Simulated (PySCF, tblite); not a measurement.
# C4H4O: deprotonation, NMR shifts, electronic excitations, part 4 of 4

tblite 0.8.0 and PySCF 2.14.0. Atoms count from 0. The steps go on from the part before.

## Step 30: Spectra of the species

Job settings and geometry (Å):

```
{"job": {"kind": "ac", "geom": {"xc": "PBE0", "basis": "ma-def2-SVP", "d3": "d3bj", "grid": 1}, "hess": 1, "level": {"xc": "wB97X", "basis": "ma-def2-TZVP", "d3": "d3bj", "solvents": ["diethylether", "toluene"]}, "spectra": true}, "charge": 0, "multiplicity": 1}
C      0.389053     0.923688    -0.242382
C     -0.923974     0.353429    -0.275456
C     -0.784690    -0.928358     0.166264
O      0.505819    -1.183695     0.464890
C      1.211559    -0.061222     0.216722
H      0.682347     1.933398    -0.522364
H     -1.849647     0.833404    -0.586373
H     -1.484654    -1.746530     0.316236
H      2.279923    -0.111108     0.411493
```

Log:

```text
nmr c1ccoc1 +0: GIAO PBE0/pcSseg-1 NMR shielding, non-relativistic, gas phase
uv c1ccoc1 +0: TDDFT B3LYP/def2-SVPD, vertical, gas phase, core orbitals frozen in the response
nmr [c-]1ccco1 -1: GIAO PBE0/pcSseg-1 NMR shielding, non-relativistic, gas phase
uv [c-]1ccco1 -1: TDDFT B3LYP/def2-SVPD, vertical, gas phase, core orbitals frozen in the response
nmr [c-]1ccoc1 -1: GIAO PBE0/pcSseg-1 NMR shielding, non-relativistic, gas phase
uv [c-]1ccoc1 -1: TDDFT B3LYP/def2-SVPD, vertical, gas phase, core orbitals frozen in the response
```

Wall time 39 s (1 thread of Arm Neoverse V1, shared host); peak memory 0.53 GiB.

This step only lists the spectra that were run on the species above.

## Step 31: Single point (C4H4O): LDA/ma-def2-TZVP

Geometry: PBE0-D3(BJ)/ma-def2-SVP.

Job settings and geometry (Å):

```
{"job": {"kind": "sp", "xc": "LDA", "basis": "ma-def2-TZVP", "grid": 2, "scf": {"guess": "atom"}}, "charge": 0, "multiplicity": 1}
C      0.389053     0.923688    -0.242382
C     -0.923974     0.353429    -0.275456
C     -0.784690    -0.928358     0.166264
O      0.505819    -1.183695     0.464890
C      1.211559    -0.061222     0.216722
H      0.682347     1.933398    -0.522364
H     -1.849647     0.833404    -0.586373
H     -1.484654    -1.746530     0.316236
H      2.279923    -0.111108     0.411493
```

Log:

```text
final grid: 77528 points
cycle   1  E = -227.6544180647  dE =  1.503e+00  |g| = 1.406e+00  |ddm| = 2.849e+00
cycle   2  E = -226.4946295937  dE =  1.160e+00  |g| = 2.445e+00  |ddm| = 4.761e+00
cycle   3  E = -228.1460238239  dE = -1.651e+00  |g| = 2.744e-01  |ddm| = 4.407e+00
cycle   4  E = -228.1247514570  dE =  2.127e-02  |g| = 4.096e-01  |ddm| = 4.684e-01
cycle   5  E = -228.1641947130  dE = -3.944e-02  |g| = 6.604e-02  |ddm| = 2.960e-01
cycle   6  E = -228.1649157581  dE = -7.210e-04  |g| = 2.682e-02  |ddm| = 4.878e-02
cycle   7  E = -228.1650604842  dE = -1.447e-04  |g| = 5.032e-03  |ddm| = 1.665e-02
cycle   8  E = -228.1650654751  dE = -4.991e-06  |g| = 3.119e-04  |ddm| = 4.195e-03
cycle   9  E = -228.1650655019  dE = -2.677e-08  |g| = 9.256e-05  |ddm| = 6.559e-04
cycle  10  E = -228.1650655045  dE = -2.624e-09  |g| = 2.401e-05  |ddm| = 1.398e-04
converged SCF energy = -228.1650655045
```

Wall time 10 s (1 thread of Arm Neoverse V1, shared host).

## Step 32: Single point (C4H3O−, [c-]1ccco1): LDA/ma-def2-TZVP

Geometry: PBE0-D3(BJ)/ma-def2-SVP.

Job settings and geometry (Å):

```
{"job": {"kind": "sp", "xc": "LDA", "basis": "ma-def2-TZVP", "grid": 2, "scf": {"guess": "atom"}}, "charge": -1, "multiplicity": 1}
C      0.388945     0.942986    -0.231344
C     -0.913743     0.339103    -0.260420
C     -0.843049    -0.995132     0.140166
O      0.525088    -1.182833     0.410253
C      1.228660    -0.048973     0.190517
H      0.678476     1.965648    -0.484375
H     -1.840011     0.840368    -0.552966
H      2.304770    -0.080674     0.370833
```

Log:

```text
final grid: 72160 points
cycle   1  E = -226.8748797028  dE =  1.516e+00  |g| = 1.534e+00  |ddm| = 2.941e+00
cycle   2  E = -218.8029198799  dE =  8.072e+00  |g| = 4.679e+00  |ddm| = 8.834e+02
cycle   3  E = -227.4368829991  dE = -8.634e+00  |g| = 6.029e-01  |ddm| = 8.831e+02
cycle   4  E = -227.1173461346  dE =  3.195e-01  |g| = 1.195e+00  |ddm| = 5.882e+01
cycle   5  E = -227.5419971574  dE = -4.247e-01  |g| = 4.899e-02  |ddm| = 5.558e+01
cycle   6  E = -227.5421628002  dE = -1.656e-04  |g| = 4.348e-02  |ddm| = 2.066e+00
cycle   7  E = -227.5424278114  dE = -2.650e-04  |g| = 3.235e-02  |ddm| = 8.028e-01
cycle   8  E = -227.5426462903  dE = -2.185e-04  |g| = 5.494e-03  |ddm| = 5.573e-02
cycle   9  E = -227.5426527789  dE = -6.489e-06  |g| = 2.400e-03  |ddm| = 5.722e-02
cycle  10  E = -227.5426541134  dE = -1.335e-06  |g| = 7.215e-04  |ddm| = 4.901e-02
cycle  11  E = -227.5426542091  dE = -9.562e-08  |g| = 4.193e-04  |ddm| = 5.597e-03
cycle  12  E = -227.5426542508  dE = -4.174e-08  |g| = 4.474e-05  |ddm| = 7.466e-04
cycle  13  E = -227.5426542507  dE =  1.396e-10  |g| = 5.093e-05  |ddm| = 3.760e-04
converged SCF energy = -227.5426542507
```

Run time: 11 s. Hardware: 1 thread of Arm Neoverse V1, shared host.

## Step 33: Single point (C₄H₄O): LDA/ma-def2-TZVP in benzonitrile

Geometry: PBE0-D3(BJ)/ma-def2-SVP.

Job settings and geometry (Å):

```
{"job": {"kind": "sp", "xc": "LDA", "basis": "ma-def2-TZVP", "grid": 2, "solvent": "benzonitrile", "scf": {"guess": "atom"}}, "charge": 0, "multiplicity": 1}
C      0.389053     0.923688    -0.242382
C     -0.923974     0.353429    -0.275456
C     -0.784690    -0.928358     0.166264
O      0.505819    -1.183695     0.464890
C      1.211559    -0.061222     0.216722
H      0.682347     1.933398    -0.522364
H     -1.849647     0.833404    -0.586373
H     -1.484654    -1.746530     0.316236
H      2.279923    -0.111108     0.411493
```

Log:

```text
final grid: 77528 points
cycle   1  E = -227.6803118084  dE =  1.478e+00  |g| = 1.377e+00  |ddm| = 2.846e+00
cycle   2  E = -226.7888464253  dE =  8.915e-01  |g| = 2.225e+00  |ddm| = 2.993e+00
cycle   3  E = -228.1595940487  dE = -1.371e+00  |g| = 2.017e-01  |ddm| = 2.381e+00
cycle   4  E = -228.1560283166  dE =  3.566e-03  |g| = 2.396e-01  |ddm| = 2.826e-01
cycle   5  E = -228.1690515243  dE = -1.302e-02  |g| = 6.468e-02  |ddm| = 1.748e-01
cycle   6  E = -228.1698274273  dE = -7.759e-04  |g| = 2.177e-02  |ddm| = 4.010e-02
cycle   7  E = -228.1699182934  dE = -9.087e-05  |g| = 3.605e-03  |ddm| = 1.250e-02
cycle   8  E = -228.1699207897  dE = -2.496e-06  |g| = 1.896e-04  |ddm| = 4.091e-03
cycle   9  E = -228.1699208001  dE = -1.033e-08  |g| = 3.592e-05  |ddm| = 3.346e-04
cycle  10  E = -228.1699208004  dE = -3.603e-10  |g| = 8.034e-06  |ddm| = 4.913e-05
converged SCF energy = -228.1699208004
```

Run time: 4.4 s. Hardware: 1 thread of Arm Neoverse V1, shared host; peak memory 0.56 GiB.

## Step 34: Single point (C₄H₃O−, [c-]1ccco1): LDA/ma-def2-TZVP in benzonitrile

Geometry: PBE0-D3(BJ)/ma-def2-SVP.

Job settings and geometry (Å):

```
{"job": {"kind": "sp", "xc": "LDA", "basis": "ma-def2-TZVP", "grid": 2, "solvent": "benzonitrile", "scf": {"guess": "atom"}}, "charge": -1, "multiplicity": 1}
C      0.388945     0.942986    -0.231344
C     -0.913743     0.339103    -0.260420
C     -0.843049    -0.995132     0.140166
O      0.525088    -1.182833     0.410253
C      1.228660    -0.048973     0.190517
H      0.678476     1.965648    -0.484375
H     -1.840011     0.840368    -0.552966
H      2.304770    -0.080674     0.370833
```

Log:

```text
final grid: 72160 points
cycle   1  E = -227.0134252689  dE =  1.378e+00  |g| = 1.498e+00  |ddm| = 2.933e+00
cycle   2  E = -224.0629285132  dE =  2.950e+00  |g| = 3.279e+00  |ddm| = 7.136e+01
cycle   3  E = -227.5903273948  dE = -3.527e+00  |g| = 4.145e-01  |ddm| = 7.098e+01
cycle   4  E = -227.5440211375  dE =  4.631e-02  |g| = 5.885e-01  |ddm| = 9.704e-01
cycle   5  E = -227.6399087594  dE = -9.589e-02  |g| = 6.741e-02  |ddm| = 7.724e-01
cycle   6  E = -227.6406518248  dE = -7.431e-04  |g| = 3.783e-02  |ddm| = 1.514e-01
cycle   7  E = -227.6408742696  dE = -2.224e-04  |g| = 1.355e-02  |ddm| = 5.498e-02
cycle   8  E = -227.6409075108  dE = -3.324e-05  |g| = 5.773e-03  |ddm| = 2.786e-02
cycle   9  E = -227.6409153522  dE = -7.841e-06  |g| = 8.188e-04  |ddm| = 7.776e-03
cycle  10  E = -227.6409154241  dE = -7.196e-08  |g| = 6.120e-04  |ddm| = 7.615e-03
cycle  11  E = -227.6409155110  dE = -8.685e-08  |g| = 1.275e-04  |ddm| = 5.081e-04
cycle  12  E = -227.6409155153  dE = -4.316e-09  |g| = 9.962e-06  |ddm| = 2.865e-04
converged SCF energy = -227.6409155153
```

It took 4.5 s on 1 thread of Arm Neoverse V1, shared host.

## Step 35: Single point (C4H3O−, [c-]1ccoc1): LDA/ma-def2-TZVP

Geometry: PBE0-D3(BJ)/ma-def2-SVP.

Job settings and geometry (Å):

```
{"job": {"kind": "sp", "xc": "LDA", "basis": "ma-def2-TZVP", "grid": 2, "scf": {"guess": "atom"}}, "charge": -1, "multiplicity": 1}
C      0.439243     0.988839    -0.272335
C     -0.879701     0.367137    -0.281369
C     -0.796121    -0.926160     0.163953
O      0.481722    -1.226406     0.474914
C      1.193775    -0.049999     0.198894
H     -1.819238     0.838481    -0.593408
H     -1.524521    -1.726264     0.311586
H      2.259524    -0.168052     0.413681
```

Log:

```text
final grid: 72160 points
cycle   1  E = -226.8256621066  dE =  1.583e+00  |g| = 1.575e+00  |ddm| = 2.944e+00
cycle   2  E = -217.3228918288  dE =  9.503e+00  |g| = 4.191e+00  |ddm| = 1.929e+03
cycle   3  E = -227.3816611040  dE = -1.006e+01  |g| = 6.893e-01  |ddm| = 1.929e+03
cycle   4  E = -227.2810164223  dE =  1.006e-01  |g| = 1.002e+00  |ddm| = 7.712e+00
cycle   5  E = -227.5293125437  dE = -2.483e-01  |g| = 1.749e-01  |ddm| = 2.149e+00
cycle   6  E = -227.5350444685  dE = -5.732e-03  |g| = 7.669e-02  |ddm| = 2.156e+00
cycle   7  E = -227.5360798900  dE = -1.035e-03  |g| = 4.181e-02  |ddm| = 1.021e+00
cycle   8  E = -227.5364755480  dE = -3.957e-04  |g| = 1.788e-02  |ddm| = 2.011e-01
cycle   9  E = -227.5365416725  dE = -6.612e-05  |g| = 3.238e-03  |ddm| = 2.515e-01
cycle  10  E = -227.5365441358  dE = -2.463e-06  |g| = 1.326e-03  |ddm| = 1.400e-01
cycle  11  E = -227.5365445903  dE = -4.545e-07  |g| = 2.382e-04  |ddm| = 3.007e-02
cycle  12  E = -227.5365446015  dE = -1.127e-08  |g| = 6.434e-05  |ddm| = 1.090e-03
cycle  13  E = -227.5365446026  dE = -1.039e-09  |g| = 2.210e-05  |ddm| = 1.206e-03
converged SCF energy = -227.5365446026
```

It took 11 s on 1 thread of Arm Neoverse V1, shared host.

## Step 36: Single point (C4H3O−, [c-]1ccoc1): LDA/ma-def2-TZVP in benzonitrile

Geometry: PBE0-D3(BJ)/ma-def2-SVP.

The job, as its differences from that of step 35:

```diff
@@ -1,2 +1,2 @@
-{"job": {"kind": "sp", "xc": "LDA", "basis": "ma-def2-TZVP", "grid": 2, "scf": {"guess": "atom"}}, "charge": -1, "multiplicity": 1}
+{"job": {"kind": "sp", "xc": "LDA", "basis": "ma-def2-TZVP", "grid": 2, "solvent": "benzonitrile", "scf": {"guess": "atom"}}, "charge": -1, "multiplicity": 1}
 C      0.439243     0.988839    -0.272335
```

Log:

```text
final grid: 72160 points
cycle   1  E = -226.9761482642  dE =  1.434e+00  |g| = 1.523e+00  |ddm| = 2.942e+00
cycle   2  E = -223.3086806864  dE =  3.667e+00  |g| = 3.391e+00  |ddm| = 1.470e+02
cycle   3  E = -227.5997532390  dE = -4.291e+00  |g| = 3.391e-01  |ddm| = 1.463e+02
cycle   4  E = -227.5632336312  dE =  3.652e-02  |g| = 5.354e-01  |ddm| = 1.184e+00
cycle   5  E = -227.6319769407  dE = -6.874e-02  |g| = 1.095e-01  |ddm| = 5.968e-01
cycle   6  E = -227.6339333060  dE = -1.956e-03  |g| = 5.269e-02  |ddm| = 1.636e-01
cycle   7  E = -227.6345575526  dE = -6.242e-04  |g| = 1.178e-02  |ddm| = 9.259e-02
cycle   8  E = -227.6345800177  dE = -2.247e-05  |g| = 6.614e-03  |ddm| = 4.405e-02
cycle   9  E = -227.6345902762  dE = -1.026e-05  |g| = 1.011e-03  |ddm| = 1.159e-02
cycle  10  E = -227.6345904024  dE = -1.262e-07  |g| = 7.177e-04  |ddm| = 1.145e-02
cycle  11  E = -227.6345905315  dE = -1.292e-07  |g| = 1.172e-04  |ddm| = 8.709e-04
cycle  12  E = -227.6345905347  dE = -3.129e-09  |g| = 1.150e-05  |ddm| = 6.425e-04
converged SCF energy = -227.6345905347
```

Run time: 4.5 s. Hardware: 1 thread of Arm Neoverse V1, shared host.

## Step 37: Deprotonation: LDA/ma-def2-TZVP

This step combines the energies above: geometries from PBE0-D3(BJ)/ma-def2-SVP, zero-point and thermal terms from PBE0-D3(BJ)/ma-def2-SVP.

Job settings and geometry (Å):

```
{"job": {"kind": "ac", "geom": {"xc": "PBE0", "basis": "ma-def2-SVP", "d3": "d3bj", "grid": 1}, "hess": 1, "level": {"xc": "LDA", "basis": "ma-def2-TZVP", "scf": {"guess": "atom"}, "solvents": ["benzonitrile"]}}, "charge": 0, "multiplicity": 1}
C      0.389053     0.923688    -0.242382
C     -0.923974     0.353429    -0.275456
C     -0.784690    -0.928358     0.166264
O      0.505819    -1.183695     0.464890
C      1.211559    -0.061222     0.216722
H      0.682347     1.933398    -0.522364
H     -1.849647     0.833404    -0.586373
H     -1.484654    -1.746530     0.316236
H      2.279923    -0.111108     0.411493
```

Output (the driver's rows laid out field by field):

```text
deprotonation site by site, LDA/ma-def2-TZVP // PBE0-D3(BJ)/ma-def2-SVP

row 1
  formula                 C4H3O
  charge                  -1
  multiplicity            1
  smiles                  [c-]1ccco1
  kept                    yes
  pieces                  1
  point_group             Cs
  atom                    2
  element                 C
  electronic              1634.14
  enthalpy                1601.82
  free_energy             1567.59
  solution                benzonitrile 1322.35
  share_gas               0.9991
  share_solution          benzonitrile 0.9992

row 2
  formula                 C4H3O
  charge                  -1
  multiplicity            1
  smiles                  [c-]1ccoc1
  kept                    yes
  pieces                  1
  point_group             Cs
  atom                    0
  element                 C
  electronic              1650.18
  enthalpy                1618.91
  free_energy             1584.85
  solution                benzonitrile 1340.18
  share_gas               0.0009457
  share_solution          benzonitrile 0.0007516
```

Run time: 47 s. Hardware: 1 thread of Arm Neoverse V1, shared host.

Energy needed to remove a proton (kJ/mol, gas phase, 298 K for the thermal columns):

```csv
site,product,electronic,enthalpy,free energy
C2,[c-]1ccco1,1634.1,1601.8,1567.6
C0,[c-]1ccoc1,1650.2,1618.9,1584.8
```

Free energies in a continuum (kJ/mol, same sign; the bare proton is left unsolvated, so these are no solution acidities or basicities): benzonitrile: C2 1322.3, C0 1340.2.

## Step 38: Single point (C₄H₄O): HF/6-31+G*

Geometry: PBE0-D3(BJ)/ma-def2-SVP.

Job settings and geometry (Å):

```
{"job": {"kind": "sp", "xc": "HF", "basis": "6-31+G*", "grid": 2}, "charge": 0, "multiplicity": 1}
C      0.389053     0.923688    -0.242382
C     -0.923974     0.353429    -0.275456
C     -0.784690    -0.928358     0.166264
O      0.505819    -1.183695     0.464890
C      1.211559    -0.061222     0.216722
H      0.682347     1.933398    -0.522364
H     -1.849647     0.833404    -0.586373
H     -1.484654    -1.746530     0.316236
H      2.279923    -0.111108     0.411493
```

Log:

```text
final grid: 77528 points
cycle   1  E = -228.5640047698  dE =  1.530e+00  |g| = 4.563e-01  |ddm| = 3.284e+00
cycle   2  E = -228.6214214301  dE = -5.742e-02  |g| = 1.830e-01  |ddm| = 9.982e-01
cycle   3  E = -228.6286560499  dE = -7.235e-03  |g| = 6.851e-02  |ddm| = 3.044e-01
cycle   4  E = -228.6297962416  dE = -1.140e-03  |g| = 1.356e-02  |ddm| = 1.693e-01
cycle   5  E = -228.6298503689  dE = -5.413e-05  |g| = 4.798e-03  |ddm| = 2.185e-02
cycle   6  E = -228.6298583664  dE = -7.998e-06  |g| = 1.241e-03  |ddm| = 9.230e-03
cycle   7  E = -228.6298596439  dE = -1.277e-06  |g| = 6.367e-04  |ddm| = 3.086e-03
cycle   8  E = -228.6298599399  dE = -2.960e-07  |g| = 2.032e-04  |ddm| = 1.744e-03
cycle   9  E = -228.6298599812  dE = -4.126e-08  |g| = 3.842e-05  |ddm| = 8.053e-04
cycle  10  E = -228.6298599825  dE = -1.311e-09  |g| = 8.377e-06  |ddm| = 1.463e-04
converged SCF energy = -228.6298599825
```

Run time: 0.57 s. Hardware: 1 thread of Arm Neoverse V1, shared host.

## Step 39: Single point (C4H3O−, [c-]1ccco1): HF/6-31+G*

Geometry: PBE0-D3(BJ)/ma-def2-SVP.

Job settings and geometry (Å):

```
{"job": {"kind": "sp", "xc": "HF", "basis": "6-31+G*", "grid": 2}, "charge": -1, "multiplicity": 1}
C      0.388945     0.942986    -0.231344
C     -0.913743     0.339103    -0.260420
C     -0.843049    -0.995132     0.140166
O      0.525088    -1.182833     0.410253
C      1.228660    -0.048973     0.190517
H      0.678476     1.965648    -0.484375
H     -1.840011     0.840368    -0.552966
H      2.304770    -0.080674     0.370833
```

Log:

```text
final grid: 72160 points
cycle   1  E = -227.9030515577  dE =  1.265e+00  |g| = 4.920e-01  |ddm| = 4.154e+00
cycle   2  E = -227.9652822598  dE = -6.223e-02  |g| = 2.911e-01  |ddm| = 4.222e+00
cycle   3  E = -227.9842954931  dE = -1.901e-02  |g| = 7.637e-02  |ddm| = 2.017e+00
cycle   4  E = -227.9865434438  dE = -2.248e-03  |g| = 1.898e-02  |ddm| = 4.934e-01
cycle   5  E = -227.9867299351  dE = -1.865e-04  |g| = 9.633e-03  |ddm| = 2.185e-01
cycle   6  E = -227.9867853266  dE = -5.539e-05  |g| = 3.372e-03  |ddm| = 1.526e-01
cycle   7  E = -227.9868011714  dE = -1.584e-05  |g| = 1.550e-03  |ddm| = 7.421e-02
cycle   8  E = -227.9868033839  dE = -2.213e-06  |g| = 5.441e-04  |ddm| = 8.872e-03
cycle   9  E = -227.9868037099  dE = -3.259e-07  |g| = 1.563e-04  |ddm| = 1.259e-02
cycle  10  E = -227.9868037346  dE = -2.472e-08  |g| = 6.394e-05  |ddm| = 4.266e-03
cycle  11  E = -227.9868037365  dE = -1.930e-09  |g| = 1.918e-05  |ddm| = 1.216e-03
converged SCF energy = -227.9868037365
```

Run time: 0.54 s. Hardware: 1 thread of Arm Neoverse V1, shared host.

## Step 40: Single point (C₄H₃O−, [c-]1ccoc1): HF/6-31+G*

Geometry: PBE0-D3(BJ)/ma-def2-SVP.

Job settings and geometry (Å):

```
{"job": {"kind": "sp", "xc": "HF", "basis": "6-31+G*", "grid": 2}, "charge": -1, "multiplicity": 1}
C      0.439243     0.988839    -0.272335
C     -0.879701     0.367137    -0.281369
C     -0.796121    -0.926160     0.163953
O      0.481722    -1.226406     0.474914
C      1.193775    -0.049999     0.198894
H     -1.819238     0.838481    -0.593408
H     -1.524521    -1.726264     0.311586
H      2.259524    -0.168052     0.413681
```

Log:

```text
final grid: 72160 points
cycle   1  E = -227.8865074294  dE =  1.316e+00  |g| = 5.155e-01  |ddm| = 7.067e+00
cycle   2  E = -227.9570696396  dE = -7.056e-02  |g| = 2.707e-01  |ddm| = 6.975e+00
cycle   3  E = -227.9754069983  dE = -1.834e-02  |g| = 6.313e-02  |ddm| = 3.088e+00
cycle   4  E = -227.9773775266  dE = -1.971e-03  |g| = 1.958e-02  |ddm| = 8.576e-01
cycle   5  E = -227.9775197148  dE = -1.422e-04  |g| = 7.576e-03  |ddm| = 4.857e-01
cycle   6  E = -227.9775568941  dE = -3.718e-05  |g| = 2.956e-03  |ddm| = 2.769e-01
cycle   7  E = -227.9775627040  dE = -5.810e-06  |g| = 9.617e-04  |ddm| = 9.949e-02
cycle   8  E = -227.9775635858  dE = -8.818e-07  |g| = 3.963e-04  |ddm| = 1.386e-02
cycle   9  E = -227.9775637190  dE = -1.332e-07  |g| = 1.086e-04  |ddm| = 1.402e-02
cycle  10  E = -227.9775637306  dE = -1.162e-08  |g| = 5.796e-05  |ddm| = 5.976e-03
cycle  11  E = -227.9775637330  dE = -2.437e-09  |g| = 1.776e-05  |ddm| = 2.210e-03
converged SCF energy = -227.9775637330
```

Run time: 0.53 s. Hardware: 1 thread of Arm Neoverse V1, shared host.

## Step 41: Deprotonation: HF/6-31+G*

This step combines the energies above: geometries from PBE0-D3(BJ)/ma-def2-SVP, zero-point and thermal terms from PBE0-D3(BJ)/ma-def2-SVP.

Job settings and geometry (Å):

```
{"job": {"kind": "ac", "geom": {"xc": "PBE0", "basis": "ma-def2-SVP", "d3": "d3bj", "grid": 1}, "hess": 1, "level": {"xc": "HF", "basis": "6-31+G*"}}, "charge": 0, "multiplicity": 1}
C      0.389053     0.923688    -0.242382
C     -0.923974     0.353429    -0.275456
C     -0.784690    -0.928358     0.166264
O      0.505819    -1.183695     0.464890
C      1.211559    -0.061222     0.216722
H      0.682347     1.933398    -0.522364
H     -1.849647     0.833404    -0.586373
H     -1.484654    -1.746530     0.316236
H      2.279923    -0.111108     0.411493
```

Output (the driver's rows laid out field by field):

```text
deprotonation site by site, HF/6-31+G* // PBE0-D3(BJ)/ma-def2-SVP

row 1
  formula                 C4H3O
  charge                  -1
  multiplicity            1
  smiles                  [c-]1ccco1
  kept                    yes
  pieces                  1
  point_group             Cs
  atom                    2
  element                 C
  electronic              1688.34
  enthalpy                1656.02
  free_energy             1621.79
  share_gas               1.0

row 2
  formula                 C4H3O
  charge                  -1
  multiplicity            1
  smiles                  [c-]1ccoc1
  kept                    yes
  pieces                  1
  point_group             Cs
  atom                    0
  element                 C
  electronic              1712.6
  enthalpy                1681.33
  free_energy             1647.27
  share_gas               3.436e-05
```

Wall time 1.7 s (1 thread of Arm Neoverse V1, shared host).

Energy needed to remove a proton (kJ/mol, gas phase, 298 K for the thermal columns):

```csv
site,product,electronic,enthalpy,free energy
C2,[c-]1ccco1,1688.3,1656.0,1621.8
C0,[c-]1ccoc1,1712.6,1681.3,1647.3
```

## Step 42: What came out

This closing draws on all 4 parts.

| quantity | value |
| --- | --- |
| strongest single infrared mode (GFN2-xTB) | 1452 cm⁻¹, 62 km/mol |
| zero-point energy (GFN2-xTB) | 42.8 kcal/mol |
| point group | C2v |
| rotational constants (main isotopes) | 9.52, 9.32, 4.71 GHz |
| ΔH of deprotonation, C2 (wB97X-D3(BJ)/ma-def2-TZVP) | 1647.5 kJ/mol |
| ΔH of deprotonation, C0 (wB97X-D3(BJ)/ma-def2-TZVP) | 1669.8 kJ/mol |
| shieldings of C, H, O (PBE0/pcSseg-1, a mean where the table joins atoms) | C2 38.1, C0 68.9, H7 23.8, H5 24.7, O3 26.8 ppm |
| lowest singlet (B3LYP/def2-SVPD) | 6.23 eV (199 nm), f = 0.172 |
| ΔH of deprotonation, C2 (LDA/ma-def2-TZVP) | 1601.8 kJ/mol |
| ΔH of deprotonation, C0 (LDA/ma-def2-TZVP) | 1618.9 kJ/mol |
| ΔH of deprotonation, C2 (HF/6-31+G*) | 1656.0 kJ/mol |
| ΔH of deprotonation, C0 (HF/6-31+G*) | 1681.3 kJ/mol |

**Reading.** All 21 modes are real, so the xTB geometry is a minimum. The strongest single mode, at 1452 cm⁻¹, is carried by C2, C4, C1, C0. Unscaled tight-binding wavenumbers are off by several per cent, some by more. Its intensities can rank the bands wrongly. Over 6 steps the energy fell by 0.033 eV; of the close pairs, C0–H5 changed most, 1.071 to 1.088 Å (PBE0/ma-def2-SVP). At wB97X-D3(BJ)/ma-def2-TZVP the ΔH of deprotonation runs from 1647.5 kJ/mol (C2) to 1669.8 kJ/mol (C0). At PBE0/pcSseg-1: The widest tensor belongs to O3: span 381 ppm, with a paramagnetic part of -369 ppm. NICS(1)zz of -28 ppm above the planar ring from C0 marks a diatropic (aromatic) ring current. The lowest singlet, at 6.23 eV, is HOMO→LUMO 0.97 and is bright. At LDA/ma-def2-TZVP the ΔH of deprotonation runs from 1601.8 kJ/mol (C2) to 1618.9 kJ/mol (C0). At HF/6-31+G* the ΔH of deprotonation runs from 1656.0 kJ/mol (C2) to 1681.3 kJ/mol (C0).

The anion's highest level is positive in at least one run, so there the basis alone may hold the extra electron.
